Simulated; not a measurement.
Input file:

```yaml
crystal:
  periodic: [false, false, false]
  atoms:
    - {symbol: Al, position_ang: [0.000000, -0.092628, 0.546421]}
    - {symbol: N, position_ang: [0.000000, 0.095158, -1.141423]}
    - {symbol: H, position_ang: [0.000000, 1.157201, 1.234491]}
basis:
  gaussian: {orbitals: "6-31++G**"}
magnetization: {spin_polarized: false, initial_magnetization: 3}
hamiltonian: {xc: r2scan}
correlation: {active_space: {window: {electrons: 5, orbitals: 5}}}
accuracy: high
```

```sh
$ dft run in.yaml --threads 1 --pin off --events-out ev --progress --plain --max-ram 2393MiB
```

Problem. One thing in this input was set wrong on purpose, beside settings that are merely unusual. What is the gravest fault, and what does the program do?

Solution. Active space on a functional. How the run ends: refused.
```
Error: invalid value for `correlation.active_space`: it starts from restricted Hartree–Fock orbitals; set hamiltonian.xc: hf without magnetization.spin_polarized
```

The run behind this (3 atoms in its input) lasted 0.03 s of wall time on one thread of Arm Neoverse V1. The host was shared, so the time is rough. The program was a development build.
